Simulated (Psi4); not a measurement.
# UHF/STO-3G run of CH3BCl (SMILES C[B]Cl)

Aim: the vertical ionisation energy of CH3BCl at UHF/STO-3G, from 2 runs. 

The calculation is run with Psi4 1.11.

2 further runs of the same task are left out: 2 that didn't finish.

### Step 1. The system as given

CH3BCl: 6 atoms, total charge 0, spin state doublet. SMILES: `C[B]Cl`. Geometry: relaxed at PBE0-D4/def2-TZVP.

Bond lengths: C1–B2 1.544 Å, B2–Cl3 1.727 Å, C1–H4 1.099 Å, C1–H5 1.095 Å, C1–H6 1.091 Å. Angles: C1–B2–Cl3 126.1°, B2–C1–H4 106.5°, B2–C1–H5 113.2°, B2–C1–H6 113.0°, H4–C1–H5 107.2°, H4–C1–H6 106.6°, H5–C1–H6 109.9°.

### Step 2. The energy at UHF/STO-3G

Contents of ch3bcl.dat:

```
memory 2200 mb

molecule {
  0 2
  C     -0.54783160     0.61453894    -0.59035044
  B      0.36906351    -2.00216483     0.31690707
  Cl     2.77374001    -2.56190171     2.45248656
  H     -2.02862099     1.21263725     0.73831600
  H      0.93390265     2.05753380    -0.54745366
  H     -1.42107405     0.55822510    -2.45739985
  units bohr
  symmetry c1
}

set basis STO-3G
set reference uhf
set puream true
set e_convergence 1e-09
set d_convergence 1e-08
set scf_type pk
set maxiter 100

energy_value, wavefunction = energy("hf", return_wfn=True)
oeprop(wavefunction, "MULLIKEN_CHARGES", "LOWDIN_CHARGES", "DIPOLE")
```

Launch:

```bash
$ psi4 ch3bcl.dat ch3bcl.out -n 1
```

ch3bcl.out, cut to the lines that bear on the results:

```text
[...]
  Running in c1 symmetry.
[...]
  Nuclear repulsion =   76.029351733043185
[...]
  Multiplicity = 2
[...]
  Nalpha       = 16
  Nbeta        = 15
[...]
    Number of basis functions: 22
[...]
   @UHF iter   1:  -518.04650353947864   -1.86534e+00   7.40117e-03 ADIIS/DIIS
[...]
   @UHF iter  14:  -518.07333046649444   -1.02318e-12   6.26382e-09 DIIS
[...]
   @S^2 Observed:                7.523517074E-01
[...]
    Orbital Energies [Eh]
    ---------------------
    Alpha Occupied:
       1A   -103.694326     2A    -11.027675     3A    -10.378142
       4A     -7.821905     5A     -7.817087     6A     -7.816873
       7A     -7.453479     8A     -1.039662     9A     -0.925665
      10A     -0.600059    11A     -0.553302    12A     -0.536149
      13A     -0.487702    14A     -0.425610    15A     -0.418808
      16A     -0.283426
    Alpha Virtual:
      17A      0.222271    18A      0.489446    19A      0.693102
      20A      0.729201    21A      0.737018    22A      0.764447
[...]
  @UHF Final Energy:  -518.07333046649444
   => Energetics <=
    Nuclear Repulsion Energy =             76.0293517330431854
    One-Electron Energy =                -866.0879739966708257
    Two-Electron Energy =                 271.9852917971332431
    Total Energy =                       -518.0733304664943262
  UHF NO Occupations:
  HONO-2 :   14  A 1.9995991
  HONO-1 :   15  A 1.9994313
[...]
 Multipole Moments:
 ------------------------------------------------------------------------------------
     Multipole            Electronic (a.u.)      Nuclear  (a.u.)        Total (a.u.)
 ------------------------------------------------------------------------------------
 L = 1.  Multiply by 2.5417464519 to convert [e a0] to [Debye]
 Dipole X            :          2.9760978           -3.5303973           -0.5542995
 Dipole Y            :         -4.7203366            4.9722252            0.2518886
 Dipole Z            :          2.6775291           -3.1260542           -0.4485250
 Magnitude           :                                                    0.7562212
[...]
  Mulliken Charges: (a.u.)
   Center  Symbol    Alpha    Beta     Spin     Total
       1     C     3.14295  3.16104 -0.01809 -0.30399
       2     B     2.82696  1.84164  0.98532  0.33139
       3    CL     8.62511  8.61962  0.00549 -0.24473
       4     H     0.46108  0.46349 -0.00241  0.07544
       5     H     0.47582  0.45280  0.02301  0.07138
       6     H     0.46809  0.46141  0.00667  0.07050
   Total alpha = 16.00000, Total beta = 15.00000, Total charge =  0.00000
  Lowdin Charges: (a.u.)
   Center  Symbol    Alpha    Beta     Spin     Total
[...]
```

Wall time 2.4 s (1 thread of AMD EPYC 7R43 (Zen 3), shared host); peak memory 0.17 GiB.

### Step 3. The singlet cation

Contents of ch3bcl.xyz:

```xyz
6
CH3BCl
C     -0.289900     0.325200    -0.312400
B      0.195300    -1.059500     0.167700
Cl     1.467800    -1.355700     1.297800
H     -1.073500     0.641700     0.390700
H      0.494200     1.088800    -0.289700
H     -0.752000     0.295400    -1.300400
```

Contents of run.py:

```python
import numpy as np
from ase.calculators.psi4 import Psi4
from ase.io import read

a = read('ch3bcl.xyz')
calc = Psi4(atoms=a, method='hf', basis='STO-3G', memory='2200MB', num_threads=1, charge=1, multiplicity=1, label='psi4-calc', reference='rhf')
calc.psi4.set_options({'puream': True, 'e_convergence': 1e-09, 'd_convergence': 1e-08, 'scf_type': 'pk'})
a.calc = calc

print(f'energy: {a.get_potential_energy():.6f} eV')
```

Launch:

```bash
$ python run.py
```

psi4-calc.dat, cut to the lines that bear on the results:

```text
[...]
  Running in c1 symmetry.
[...]
  Nuclear repulsion =   76.029351716677795
[...]
  Multiplicity = 1
[...]
  Nalpha       = 15
  Nbeta        = 15
[...]
    Number of basis functions: 22
[...]
   @RHF iter   1:  -517.69472339857964   -1.51356e+00   1.61886e-02 DIIS/ADIIS
[...]
   @RHF iter  11:  -517.82268674045008   -1.47793e-12   5.77340e-09 DIIS
[...]
    Orbital Energies [Eh]
    ---------------------
    Doubly Occupied:
       1A   -104.094572     2A    -11.317829     3A    -10.759722
       4A     -8.203505     5A     -8.197979     6A     -8.197963
       7A     -7.908915     8A     -1.354547     9A     -1.196522
      10A     -0.875442    11A     -0.803760    12A     -0.794895
      13A     -0.776605    14A     -0.719008    15A     -0.707511
[...]
  @RHF Final Energy:  -517.82268674045008
   => Energetics <=
    Nuclear Repulsion Energy =             76.0293517166777946
    One-Electron Energy =                -855.8865312473320728
    Two-Electron Energy =                 262.0344927902041832
    Total Energy =                       -517.8226867404500808
[...]
 Multipole Moments:
 ------------------------------------------------------------------------------------
     Multipole            Electronic (a.u.)      Nuclear  (a.u.)        Total (a.u.)
 ------------------------------------------------------------------------------------
 L = 1.  Multiply by 2.5417464519 to convert [e a0] to [Debye]
 Dipole X            :          2.1439545           -3.5303973           -1.3864429
 Dipole Y            :         -4.9105431            4.9722252            0.0616821
 Dipole Z            :          1.9736936           -3.1260542           -1.1523606
 Magnitude           :                                                    1.8038746
[...]
```

Standard output:

```text
energy: -14090.673021 eV
```

It took 2.5 s on 1 thread of AMD EPYC 7R43 (Zen 3), shared host; peak memory 0.19 GiB.

### Step 4. What came out

Level: UHF/STO-3G.

| quantity | value |
| --- | --- |
| doublet CH3BCl: total energy | -518.07333 Eh |
| doublet CH3BCl: dipole moment | 1.92 D |
| doublet CH3BCl: HOMO energy (highest over α and β) | -7.71 eV |
| doublet CH3BCl: LUMO energy (lowest over α and β) | 6.05 eV |
| doublet CH3BCl: ⟨S²⟩ | 0.752 |
| singlet cation: total energy | -517.82269 Eh |
| singlet cation: HOMO energy | -19.25 eV |
| singlet cation: LUMO energy | -5.46 eV |
| singlet cation: HOMO–LUMO gap | 13.79 eV |
| vertical ionisation energy (to the singlet cation) | 6.820 eV |

In words: Removing an electron at fixed nuclei costs 6.82 eV (658 kJ/mol). Only the singlet of the ionised species was computed; a triplet could lie lower. In a minimal basis such a difference can be off by several eV, whatever the method.
